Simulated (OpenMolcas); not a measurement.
**CH2BF (SMILES B[C]F) at 6 levels**

Aim: a comparison of 6 runs (UHF/STO-3G, UB3LYP/6-31G*, UPBE0/def2-SVP, UPBE0/6-311G**, ROMP2/6-31G*, ROMP2/ANO-R1) of CH2BF. 

Program for the calculation: OpenMolcas 26.06.

5 further runs of the same task are left out: 5 set aside as unsound or not needed.

## 1. The system as given

CH2BF has 5 atoms, charge 0, and is taken as a triplet. As SMILES, `B[C]F`. The coordinates come from a GFN2-xTB relaxation.

Bond lengths: B1–C2 1.475 Å, C2–F3 1.312 Å, B1–H4 1.167 Å, B1–H5 1.176 Å. Angles: B1–C2–F3 134.8°, C2–B1–H4 120.2°, C2–B1–H5 118.7°, H4–B1–H5 121.1°.

## 2. Energy and gradient at UHF/STO-3G (run 1)

mol.inp reads:

```
* CH2BF Hartree-Fock
&GATEWAY
BasLib
$CurrDir
BasisSet
B.STO-3G....
B1 -0.505570 -0.250120 -0.120900 angstrom
End of Basis
BasisSet
C.STO-3G....
C2 0.899880 0.179790 -0.245440 angstrom
End of Basis
BasisSet
F.STO-3G....
F3 1.716060 0.896670 0.490070 angstrom
End of Basis
BasisSet
H.STO-3G....
H4 -0.994750 -0.904870 -0.953460 angstrom
H5 -1.115610 0.078530 0.829720 angstrom
End of Basis
&SEWARD
&SCF
UHF
Spin
3
Thresholds
1e-10 1e-07 1e-07 1e-05
PrOrbitals
1 1
&ALASKA
```

The basis set STO-3G is read from a file made from the Basis Set Exchange's data (not shown).

Launch:

```console
export MOLCAS_MEM=1860
pymolcas mol.inp > mol.log
```

Output:

```text
--- Start Module: gateway ---
[...]
--- Stop Module: gateway /rc=_RC_ALL_IS_WELL_ ---
[...]
      Basis functions           17
[...]
--- Start Module: scf ---
[...]
       Convergence after  17 Iterations
[...]
::    Total SCF energy                               -160.8726532164
[...]
      Total spin, S                                     1.0028273346
[...]
      Total electronic charge=   22.000000
      Total            charge=   -0.000000
[...]
      Dipole Moment (debye):
      Origin of the operator (angstrom)=    0.8111    0.3545    0.1115
                   X=  1.7434E-01               Y= -4.8521E-02               Z= -1.9368E-01           Total=  2.6507E-01
      Quadrupole Moment (debye*angstrom):
[...]
--- Stop Module: scf /rc=_RC_ALL_IS_WELL_ ---
--- Start Module: alaska ---
[...]
 *              Molecular gradients               *
 **************************************************
  Irreducible representation: a
 ------------------------------------------------------------------------------------------
                              X                       Y                       Z
 ------------------------------------------------------------------------------------------
  B1                2.87994100210840E-02    2.19390900164251E-03   -1.43520709696909E-02
  C2               -1.70250952183461E-02    6.64294051178516E-03    2.22204427974368E-02
  F3               -6.88972083959527E-03   -1.00131616713046E-02   -1.31416553190826E-02
  H4               -2.83668758699473E-03   -3.38584256019980E-03   -4.06305890279435E-03
  H5               -2.04790637614449E-03    4.56215471807586E-03    9.33634239412839E-03
 ------------------------------------------------------------------------------------------
--- Stop Module: alaska /rc=_RC_ALL_IS_WELL_ ---
[...]
```

Run time: 1.9 s. Hardware: 1 thread of Arm Neoverse V2, shared host; peak memory 0.37 GiB.

## 3. Energy and forces at UB3LYP/6-31G(d) (spherical functions) (run 2)

calc.inp reads:

```
* CH2BF Kohn-Sham DFT

&GATEWAY
  BASLIB = $CurrDir
  COORD
  5
  angstrom
  B       -0.505570      -0.250120      -0.120900
  C        0.899880       0.179790      -0.245440
  F        1.716060       0.896670       0.490070
  H       -0.994750      -0.904870      -0.953460
  H       -1.115610       0.078530       0.829720
  BASIS = 6-31Gs
  GROUP = NoSym

&SEWARD
  GRIDINPUT
  Grid=UltraFine
  End of Grid

&SCF
  UHF
  SPIN = 3
  KSDFT = B3LYP
  THRESHOLDS = 1e-10 1e-07 1e-07 1e-05
  PRORBITALS = 0

&ALASKA
```

The basis set 6-31G* is read from a file made from the Basis Set Exchange's data (not shown).

Launch:

```console
export MOLCAS_MEM=1860
pymolcas calc.inp > calc.log
```

Output:

```text
--- Start Module: gateway ---
[...]
--- Stop Module: gateway /rc=_RC_ALL_IS_WELL_ ---
[...]
      Basis functions           46
[...]
--- Start Module: scf ---
[...]
       Convergence after  18 Iterations
[...]
::    Total KS-DFT energy                            -163.8537832019
[...]
      Total spin, S                                     1.0011934252
[...]
      Total electronic charge=   22.000000
      Total            charge=   -0.000000
[...]
      Dipole Moment (debye):
      Origin of the operator (angstrom)=    0.8111    0.3545    0.1115
                   X=  2.0344E-01               Y=  9.6162E-02               Z=  4.0007E-02           Total=  2.2855E-01
      Quadrupole Moment (debye*angstrom):
[...]
--- Stop Module: scf /rc=_RC_ALL_IS_WELL_ ---
[...]
--- Start Module: alaska ---
[...]
 *              Molecular gradients               *
 **************************************************
  Irreducible representation: a
 ------------------------------------------------------------------------------------------
                              X                       Y                       Z
 ------------------------------------------------------------------------------------------
  B1                9.91556529398085E-03   -1.32910367380035E-03   -8.64638953023747E-03
  C2               -2.81788093940142E-02   -6.17446315448822E-03    6.91982117318446E-03
  F3                8.94493735905932E-03    3.69432990922558E-03    7.80411355510324E-04
  H4                3.23049877530601E-03    6.81338023132638E-03    9.84652210184800E-03
  H5                6.08780796564545E-03   -3.00414331225463E-03   -8.90036510027947E-03
 ------------------------------------------------------------------------------------------
--- Stop Module: alaska /rc=_RC_ALL_IS_WELL_ ---
[...]
```

Run time: 16 s. Hardware: 1 thread of Arm Neoverse V2, shared host; peak memory 0.38 GiB.

Runs 3 to 4 aren't shown in full; the table further down has their settings and results.

## 4. The energy at ROMP2/6-31G(d) (RICD fitting, Cartesian functions) (run 5)

job.inp reads:

```
* CH2BF ROMP2
&GATEWAY
XBAS
B.6-31G*
C.6-31G*
F.6-31G*
H.6-31G*
End of Basis
ZMAT
B1
C2 1 1.474999
F3 2 1.311885 1 134.8086
H4 1 1.166684 2 120.18802 3 179.93065
H5 1 1.176366 4 121.06576 2 -179.91653
End of ZMAT
RICD
aCD
&SEWARD
&SCF
UHF
Spin
3
PrOrbitals
1 2
&RASSCF
FileOrb
$Project.UnaOrb
Spin
3
Nactel
2 0 0
Inactive
10
Ras2
2
OutOrbitals
Canonical
OrbListing
Few
&CASPT2
IPEA
0.0
Frozen
3
```

Launch:

```console
export MOLCAS_MEM=1860
pymolcas job.inp > job.log
```

Output:

```text
--- Start Module: gateway ---
[...]
--- Stop Module: gateway /rc=_RC_ALL_IS_WELL_ ---
[...]
      Basis functions           49
[...]
       Convergence after  16 Iterations
[...]
::    Total SCF energy                               -163.0425553306
[...]
      Total spin, S                                     1.0034875669
[...]
--- Start Module: rasscf ---
[...]
      Number of active orbitals                  2
[...]
      Spin quantum number                      1.0
[...]
      Active orbitals                            2
[...]
      Number of CSFs                             1
[...]
      Number of root(s) required                 1
[...]
      Convergence after  8 iterations
[...]
      printout of CI-coefficients larger than  0.05 for root  1
      energy=    -163.038092
      conf/sym  11     Coeff  Weight
             1  uu   1.00000 1.00000
      Natural orbitals and occupation numbers for root  1
      sym 1:   1.000000   1.000000
      ************************************************************************************************************************
      *                                                    Final results                                                     *
[...]
::    RASSCF root number  1 Total energy:   -163.03809164
[...]
      Total electronic charge=   22.000000
      Total            charge=   -0.000000
[...]
      Dipole Moment (debye):
      Origin of the operator (angstrom)=    0.4022    0.0000    1.4112
                   X= -4.4603E-01               Y= -7.0622E-04               Z= -4.6205E-01           Total=  6.4221E-01
      Quadrupole Moment (debye*angstrom):
[...]
--- Stop Module: rasscf /rc=_RC_ALL_IS_WELL_ ---
[...]
      E2 (Variational):          -0.3398374508
      Total energy:            -163.3779290928
[...]
      Reference weight:           0.90537
[...]
::    CASPT2 Root  1     Total energy:   -163.37792909
[...]
```

Run time: 3 s. Hardware: 1 thread of Arm Neoverse V2, shared host; peak memory 0.21 GiB.

## 5. A single-point energy at ROMP2/ANO-R1 (DKH2, Cholesky decomposition) (run 6)

run.input reads:

```
&GATEWAY
BasisSet
B.ANO-R1....
B1 -0.505570 -0.250120 -0.120900 angstrom
End of Basis
BasisSet
C.ANO-R1....
C2 0.899880 0.179790 -0.245440 angstrom
End of Basis
BasisSet
F.ANO-R1....
F3 1.716060 0.896670 0.490070 angstrom
End of Basis
BasisSet
H.ANO-R1....
H4 -0.994750 -0.904870 -0.953460 angstrom
H5 -1.115610 0.078530 0.829720 angstrom
End of Basis
Finite
&SEWARD
Low
Relativistic=R02O02
Expert
&SCF
UHF
Spin=3
PrOrbitals=0
&RASSCF
FileOrb=$Project.UnaOrb
Spin=3
Nactel=2 0 0
Inactive=10
Ras2=2
OutOrbitals=Canonical
OrbListing=Few
&CASPT2
IPEA=0.0
Frozen=3
```

Launch:

```console
export MOLCAS_MEM=1860
pymolcas run.input > run.log
```

Output:

```text
--- Start Module: gateway ---
[...]
--- Stop Module: gateway /rc=_RC_ALL_IS_WELL_ ---
[...]
      Basis functions           52
[...]
       Convergence after  17 Iterations
[...]
::    Total SCF energy                               -163.2066654042
[...]
      Total spin, S                                     1.0037841714
[...]
--- Start Module: rasscf ---
[...]
      Number of active orbitals                  2
[...]
      Spin quantum number                      1.0
[...]
      Active orbitals                            2
[...]
      Number of CSFs                             1
[...]
      Number of root(s) required                 1
[...]
      Convergence after  8 iterations
[...]
      printout of CI-coefficients larger than  0.05 for root  1
      energy=    -163.202034
      conf/sym  11     Coeff  Weight
             1  uu   1.00000 1.00000
      Natural orbitals and occupation numbers for root  1
      sym 1:   1.000000   1.000000
      ************************************************************************************************************************
      *                                                    Final results                                                     *
[...]
::    RASSCF root number  1 Total energy:   -163.20203406
[...]
      Total electronic charge=   22.000000
      Total            charge=   -0.000000
[...]
      Dipole Moment (debye):
      Origin of the operator (angstrom)=    0.8111    0.3545    0.1115
                   X= -4.5002E-01               Y= -3.5805E-01               Z= -3.4251E-01           Total=  6.6935E-01
      Quadrupole Moment (debye*angstrom):
[...]
--- Stop Module: rasscf /rc=_RC_ALL_IS_WELL_ ---
[...]
      E2 (Variational):          -0.3784863987
      Total energy:            -163.5805204555
[...]
      Reference weight:           0.89522
[...]
::    CASPT2 Root  1     Total energy:   -163.58052046
[...]
```

It took 5.4 s on 1 thread of Arm Neoverse V2, shared host; peak memory 0.21 GiB.

## 6. The series

```csv
run,level,integration grid,integral approximation,energy (Eh),dipole moment (D),HOMO energy (eV),LUMO energy (eV),wall time
1,UHF/STO-3G,–,none,-160.872653,0.27,-8.72,4.76,1.9 s
2,UB3LYP/6-31G* (spherical functions),UltraFine,none,-163.853783,0.23,-6.82,-3.58,16 s
3,UPBE0/def2-SVP,UltraFine,none,-163.546379,0.06,-7.44,-3.50,16 s
4,UPBE0/6-311G**,UltraFine,none,-163.715253,0.03,-7.45,-3.50,22 s
5,"ROMP2/6-31G* (RICD fitting, Cartesian functions)",–,RICD aCD,-163.377929,–,–,–,3 s
6,"ROMP2/ANO-R1 (DKH2, Cholesky decomposition)",–,CD low,-163.580520,–,–,–,5.4 s
```

## 7. Summary of results

```
           quantity          value
run 6: total energy  -163.58052 Eh
```

Over runs 1, 2, 3, 4 the dipole moment (its size) runs from 0.03 D (UPBE0/6-311G**) to 0.27 D (UHF/STO-3G). The two ends differ in method and basis. Totals of different functionals can't be ranked against each other. In run 1 the basis is minimal, so the values are rough. All runs together took 64 s, the longest 22 s.
